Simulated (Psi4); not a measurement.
# One shape, several levels: singlet [C2H3N2]−

Aim: a comparison of 3 runs (HF/aug-cc-pVDZ, BLYP/aug-cc-pVDZ, SVWN5/aug-cc-pVDZ) of singlet [C2H3N2]−. 

Program for the calculation: Psi4 1.11.

2 further runs of the same task are left out: 2 set aside as unsound or not needed.

### Step 1. The molecule

[C2H3N2]−: 7 atoms, total charge -1, spin state singlet. As SMILES of the parent species, `C=NC=[N]`. The shape is that of a GFN2-xTB optimisation. This is one conformer, not always the lowest. That shape belongs to the parent species and isn't relaxed for this state.

Bond lengths: C1–N2 1.254 Å, N2–C3 1.397 Å, C3–N4 1.222 Å, C1–H5 1.081 Å, C1–H6 1.095 Å, C3–H7 1.113 Å. Angles: C1–N2–C3 122.0°, N2–C3–N4 129.0°, N2–C1–H5 117.6°, N2–C1–H6 125.4°, N2–C3–H7 113.1°, N4–C3–H7 117.9°, H5–C1–H6 117.0°.

### Step 2. A single-point energy at HF/aug-cc-pVDZ (run 1)

The input, c2h3n2_ase.py:

```python
import numpy as np
from ase.calculators.psi4 import Psi4
from ase import Atoms

a = Atoms(['C', 'N', 'C', 'N', 'H', 'H', 'H'], positions=[
    [-0.406480, 1.078960, 0.059060],
    [-0.528610, -0.046190, -0.480980],
    [0.308860, -1.117000, -0.158110],
    [0.266900, -2.271830, -0.554750],
    [-1.092100, 1.857480, -0.244310],
    [0.337290, 1.340230, 0.819160],
    [1.114130, -0.841650, 0.559940],
])
calc = Psi4(atoms=a, method='scf', basis='aug-cc-pVDZ', memory='1600MB', num_threads=1, charge=-1, multiplicity=1, label='calc')
calc.psi4.set_options({'puream': True, 'e_convergence': 1e-09, 'd_convergence': 1e-08, 'scf_type': 'pk'})
a.calc = calc

print(f'energy: {a.get_potential_energy():.6f} eV')
```

The run is started by

```
$ python c2h3n2_ase.py
```

calc.dat:

```text
[...]
  Running in c1 symmetry.
[...]
  Nuclear repulsion =   99.232590382461737
[...]
  Multiplicity = 1
[...]
  Nalpha       = 15
  Nbeta        = 15
[...]
    Number of basis functions: 119
[...]
   @RHF iter   1:  -186.05799821684951   -7.95150e-01   5.41076e-03 DIIS/ADIIS
[...]
   @RHF iter  17:  -186.30597425689356   -5.74119e-12   4.86571e-09 DIIS
[...]
    Orbital Energies [Eh]
    ---------------------
    Doubly Occupied:
       1A    -15.397174     2A    -15.272357     3A    -11.108699
       4A    -11.044917     5A     -1.069585     6A     -0.914694
       7A     -0.694561     8A     -0.558128     9A     -0.469959
      10A     -0.429100    11A     -0.321421    12A     -0.269798
      13A     -0.231148    14A     -0.155115    15A     -0.080966
[...]
  @RHF Final Energy:  -186.30597425689356
   => Energetics <=
    Nuclear Repulsion Energy =             99.2325903824617370
    One-Electron Energy =                -455.0418840552070492
    Two-Electron Energy =                 169.5033194158517347
    Total Energy =                       -186.3059742568935633
[...]
 Multipole Moments:
 ------------------------------------------------------------------------------------
     Multipole            Electronic (a.u.)      Nuclear  (a.u.)        Total (a.u.)
 ------------------------------------------------------------------------------------
 L = 1.  Multiply by 2.5417464519 to convert [e a0] to [Debye]
 Dipole X            :         -0.7584489            0.5657956           -0.1926534
 Dipole Y            :         -1.1978130            3.7731271            2.5753141
 Dipole Z            :         -1.0771381            1.8088278            0.7316897
 Magnitude           :                                                    2.6841624
[...]
```

The script printed:

```text
energy: -5069.643784 eV
```

Run time: 6.9 s. Hardware: 1 thread of Intel Xeon Platinum 8488C (Sapphire Rapids), shared host; peak memory 0.6 GiB.

### Step 3. Energy and gradient at BLYP/aug-cc-pVDZ (run 2)

The input, c2h3n2.xyz:

```xyz
7
C2H3N2
C     -0.406480     1.078960     0.059060
N     -0.528610    -0.046190    -0.480980
C      0.308860    -1.117000    -0.158110
N      0.266900    -2.271830    -0.554750
H     -1.092100     1.857480    -0.244310
H      0.337290     1.340230     0.819160
H      1.114130    -0.841650     0.559940
```

The input, job.py:

```python
import psi4

psi4.set_memory('1600 MB')
psi4.set_num_threads(1)
psi4.core.set_output_file('output.dat', False)

with open('c2h3n2.xyz') as f:
    atoms = ''.join(f.readlines()[2:])
mol = psi4.geometry('-1 1\n' + atoms + 'symmetry c1')

options = {'basis': 'aug-cc-pVDZ', 'puream': True, 'e_convergence': 1e-09, 'd_convergence': 1e-08, 'scf_type': 'pk', 'dft_radial_points': 99, 'dft_spherical_points': 590}
psi4.set_options(options)

E, wfn = psi4.gradient("BLYP", return_wfn=True)
psi4.oeprop(wfn, "LOWDIN_CHARGES", "WIBERG_LOWDIN_INDICES", "MAYER_INDICES")
print('gradient / Eh bohr^-1')
print(E.np.round(6))
print(f'energy = {wfn.energy():.10f} Eh')
```

The run is started by

```
$ python job.py
```

output.dat:

```text
[...]
  Running in c1 symmetry.
[...]
  Nuclear repulsion =   99.232590382461737
[...]
  Multiplicity = 1
[...]
  Nalpha       = 15
  Nbeta        = 15
[...]
    Number of basis functions: 119
[...]
   @RKS iter   1:  -186.69176847866260    1.09245e-01   9.36347e-03 DIIS/ADIIS
[...]
   @RKS iter  16:  -187.41879819829825   -1.25056e-12   5.16329e-09 DIIS
[...]
  @RKS Final Energy:  -187.41879819829825
   => Energetics <=
    Nuclear Repulsion Energy =             99.2325903824617370
    One-Electron Energy =                -455.0675424583214976
    Two-Electron Energy =                 194.2865540687428449
    DFT Exchange-Correlation Energy =     -25.8704001911813499
    Empirical Dispersion Energy =           0.0000000000000000
    VV10 Nonlocal Energy =                  0.0000000000000000
    Total Energy =                       -187.4187981982982478
[...]
  -Total Gradient:
     Atom            X                  Y                   Z
    ------   -----------------  -----------------  -----------------
       1        0.000215935997    -0.026450302298    -0.010727549891
       2        0.030576906216     0.008684657037     0.031195666879
       3       -0.022086998864    -0.008702596065    -0.020100668415
       4        0.010334884177     0.061759433841     0.027197778182
       5        0.009324304068    -0.015085937799     0.002116377317
       6       -0.012243686318    -0.000737766539    -0.010544414674
       7       -0.016120038022    -0.019467776246    -0.019137047548
[...]
```

On the terminal:

```text
gradient / Eh bohr^-1
[[ 0.000216 -0.02645  -0.010728]
 [ 0.030577  0.008685  0.031196]
 [-0.022087 -0.008703 -0.020101]
 [ 0.010335  0.061759  0.027198]
 [ 0.009324 -0.015086  0.002116]
 [-0.012244 -0.000738 -0.010544]
 [-0.01612  -0.019468 -0.019137]]
energy = -187.4187981983 Eh
```

It took 45 s on 1 thread of Intel Xeon Platinum 8488C (Sapphire Rapids), shared host; peak memory 0.74 GiB.

### Step 4. Energy and gradient at SVWN5/aug-cc-pVDZ (run 3)

The input, c2h3n2.inp:

```
memory 1600 mb

molecule mol {
  -1 1
  C
  N 1 r2
  C 2 r3 1 a3
  N 3 r4 2 a4 1 d4
  H 1 r5 2 a5 3 d5
  H 1 r6 5 a6 2 d6
  H 3 r7 4 a7 2 d7

  r2 = 1.254002
  r3 = 1.397224
  a3 = 121.98827
  r4 = 1.221768
  a4 = 128.96105
  d4 = 176.31877
  r5 = 1.080834
  a5 = 117.6214
  d5 = 179.94431
  r6 = 1.095083
  a6 = 116.98841
  d6 = -179.75591
  r7 = 1.113496
  a7 = 117.8996
  d7 = -179.85563
  symmetry c1
  no_reorient
  no_com
}

set {
  basis                aug-cc-pVDZ
  puream               true
  e_convergence        1e-09
  d_convergence        1e-08
  scf_type             pk
  dft_radial_points    99
  dft_spherical_points 590
}

result, w = gradient('scf', dft_functional={"name": "SVWN5", "x_functionals": {"LDA_X": {}}, "c_functionals": {"LDA_C_VWN": {}}}, return_wfn=True)
oeprop(w, 'QUADRUPOLE', 'WIBERG_LOWDIN_INDICES', 'MULLIKEN_CHARGES')
```

The run is started by

```
$ psi4 -i c2h3n2.inp -o c2h3n2.out -n 1
```

c2h3n2.out:

```text
[...]
  Running in c1 symmetry.
[...]
  Nuclear repulsion =   99.232589015043260
[...]
  Multiplicity = 1
[...]
  Nalpha       = 15
  Nbeta        = 15
[...]
    Number of basis functions: 119
[...]
   @RKS iter   1:  -185.16685747023388    1.26975e-01   9.18076e-03 ADIIS/DIIS
[...]
   @RKS iter  15:  -185.86843386524379   -1.19940e-11   4.41145e-09 DIIS
[...]
  @RKS Final Energy:  -185.86843386524379
   => Energetics <=
    Nuclear Repulsion Energy =             99.2325890150432599
    One-Electron Energy =                -455.0165169658814648
    Two-Electron Energy =                 194.1900720247089964
    DFT Exchange-Correlation Energy =     -24.2745779391145646
    Empirical Dispersion Energy =           0.0000000000000000
    VV10 Nonlocal Energy =                  0.0000000000000000
    Total Energy =                       -185.8684338652437873
[...]
  -Total Gradient:
     Atom            X                  Y                   Z
    ------   -----------------  -----------------  -----------------
       1       -0.000575107613    -0.002163630277     0.010513817165
       2        0.000785148728    -0.024765128974    -0.018993018238
       3        0.001060132585     0.010764638759     0.012740084104
       4       -0.003327621932    -0.003704255422    -0.051773015036
       5       -0.000197727314    -0.016218231763     0.011828959298
       6        0.000359639791     0.018706719965     0.006604339484
       7        0.001895705552     0.017378343360     0.029079129707
[...]
```

Wall time 34 s (1 thread of Intel Xeon Platinum 8488C (Sapphire Rapids), shared host); peak memory 0.74 GiB.

### Step 5. All runs side by side

```csv
run,level,task,integration grid,energy (Eh),HOMO energy (eV),LUMO energy (eV),HOMO–LUMO gap (eV),wall time
1,HF/aug-cc-pVDZ,energy,–,-186.305974,-2.20,3.57,5.78,6.9 s
2,BLYP/aug-cc-pVDZ,gradient,99 radial × 590 angular,-187.418798,1.89,2.49,0.61,45 s
3,SVWN5/aug-cc-pVDZ,gradient,99 radial × 590 angular,-185.868434,1.68,2.29,0.61,34 s
```

### Step 6. Summary of results

| quantity | value |
| --- | --- |
| run 3: total energy | -185.86843 Eh |
| run 3: HOMO energy | 1.68 eV |
| run 3: LUMO energy | 2.29 eV |
| run 3: HOMO–LUMO gap (to an unbound level, set by the basis) | 0.61 eV |
| run 3: largest force on an atom | 2.675 eV/Å |

**Reading.** The HOMO–LUMO gap runs from 0.61 eV (BLYP/aug-cc-pVDZ) to 5.78 eV (HF/aug-cc-pVDZ). Exact exchange widens orbital gaps. The empty levels of an anion lie above zero and hang on the basis. Totals of different functionals can't be ranked against each other. In runs 2, 3 the HOMO lies above zero, so the outermost electron may be held by the basis alone. All runs together took 86 s, the longest 45 s.
